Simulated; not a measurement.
C4H6O2 can be A, `CC(=O)CC=O`, or B, `CC(=O)/C=C\O`.

Gas-phase electronic energies from the program, PBE0-D4/def2-TZVP geometries. CBS: MP2 limit from def2 TZ/QZ plus the TZ coupled-cluster correction, frozen cores. Functionals use def2-TZVPP. B3LYP here is the variant with VWN-RPA as its local correlation; programs differ in this. One conformer a species, not always the lowest.

**Question.** Which isomer does CCSD(T)/CBS put lower? Give the gap. (Estimate.)

**Answer.** Computed: B, by 5.8 kcal/mol.

**Question.** Give E(B) − E(A) in kcal/mol with CCSD(T)/def2-TZVPP, B3LYP-D4, ωB97M-V, BLYP-D4, CCSD(T)/def2-SVP, LDA (SPW92), PBE0-D4. (An estimate is asked.)

**Answer.** The program gave: CCSD(T)/def2-TZVPP -5.0, B3LYP-D4 -7.7, ωB97M-V -6.2, BLYP-D4 -8.2, CCSD(T)/def2-SVP -3.0, LDA (SPW92) -17.2, PBE0-D4 -8.7. None reverses the order clearly.

**Question.** Does the order hold for the free energy at 298.15 K (harmonic terms from PBE0-D4)? (Estimate.)

**Answer.** The program gave: Yes: G(B) − G(A) = -3.9 kcal/mol, for one conformer each. Modes under 60 cm⁻¹, often nearly free rotors, make the harmonic entropy too high.

Largest T1 diagnostic: 0.017.

From r2SCAN to r2SCAN0 (25 % exact exchange), in def2-TZVPP and without D4, E(B) − E(A) moves by +0.9 kcal/mol. At CCSD(T), def2-SVP lies +2.9 kcal/mol from the extrapolated value and def2-TZVPP +0.8 kcal/mol.

Wall-clock times of runs on species here (12 atoms): BLYP-D4/def2-TZVPP single point (2 runs), 0.9 to 1.4 s each; CCSD(T)/def2-SVP single point (2 runs), 2.8 to 3 s each; wB97M-V/def2-TZVPP single point (2 runs), 4 to 5.5 s each; PBE0-D4/def2-TZVP vibrational analysis (2 runs), 68 s to 1.9 min each. They ran on 4 threads of AMD EPYC 9R45 or Intel Xeon 6975P-C. The hosts were shared with other jobs. The program was a development build.
